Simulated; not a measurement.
Predict the output of the script below (unnamed code's Python interface).

The script, `run_energy.py`:
```python
"""Single point of C4H7NO in a Gaussian basis."""

import warnings

import dft as az
import numpy as np

BASIS_SET = "def2-SVP"
XC = "CAM-B3LYP"

GEOMETRY = """
C     2.64550    0.12220    0.32140
C     1.50910   -0.33820   -0.19880
C     0.18800    0.18840    0.19110
O     0.09590    1.11070    1.04770
N    -0.99570   -0.35300   -0.40840
C    -2.32470    0.13230   -0.05790
H     2.65070    0.91230    1.06170
H     3.59200   -0.29580    0.00390
H     1.55880   -1.12980   -0.93630
H    -0.91090   -1.11650   -1.11700
H    -2.40580    1.21370   -0.29630
H    -2.50920   -0.02460    1.02570
H    -3.09360   -0.42170   -0.63680
"""


def main() -> None:
    warnings.simplefilter("ignore", az.DeckWarning)

    molecule = az.Crystal.molecule()
    for line in GEOMETRY.strip().splitlines():
        symbol, *xyz = line.split()
        molecule = molecule.atom(symbol, [float(v) for v in xyz])

    calculation = (
        molecule.calculation()
        .basis(gaussian=BASIS_SET)
        .functional(XC)
        .forces()
    )
    outcome = calculation.run()
    data = outcome.report

    print(f"E = {data['free_energy_ev']:.6f} eV = {data['free_energy_ev'] / 27.211386246:.7f} Ha")
    print("converged:", data["converged"], " doubts:", data["published_state_doubts"] or "none")

    state = data["mean_field"]["state"]
    print(f"mean field: {state['energy']['hartree']:.7f} Ha, <S^2> = {abs(state['spin_squared']):.4f}, stability: {state.get('stability', {}).get('kind')}")

    symbols = [site.symbol for site in molecule.cartesian_sites]
    forces = np.array(data["forces_ev_ang"])
    print("largest force", round(float(np.linalg.norm(forces, axis=1).max()), 4), "eV/A, rms", round(float(np.sqrt((forces ** 2).mean())), 4))

    charges = data["charge_distribution"]
    print("dipole moment", round(4.803205 * float(np.linalg.norm(charges["dipole_moment_e_ang"])), 3), "D")
    print("Mulliken:", [(s, round(q, 3)) for s, q in zip(symbols, charges["mulliken_charges_e"])])


if __name__ == "__main__":
    main()
```

```console
$ python run_energy.py
E = -7789.013841 eV = -286.2409791 Ha
converged: True  doubts: none
mean field: -286.2409791 Ha, <S^2> = 0.0000, stability: minimum
largest force 3.7843 eV/A, rms 0.9377
dipole moment 3.564 D
Mulliken: [('C', 0.03), ('C', -0.063), ('C', 0.173), ('O', -0.285), ('N', -0.262), ('C', 0.102), ('H', 0.051), ('H', 0.03), ('H', -0.013), ('H', 0.133), ('H', 0.042), ('H', 0.042), ('H', 0.021)]
```

Total energies depend on the basis set; only differences at equal settings carry meaning. The geometry is a force-field or estimated start, not a minimum of this method, and the basis set is short of its limit. Wall time of the script: 7.1 s on 1 thread of Arm Neoverse V1, with other jobs on the host, peak memory 0.35 GiB.

(Lines on the test bed's own set-up are left out of the output.)
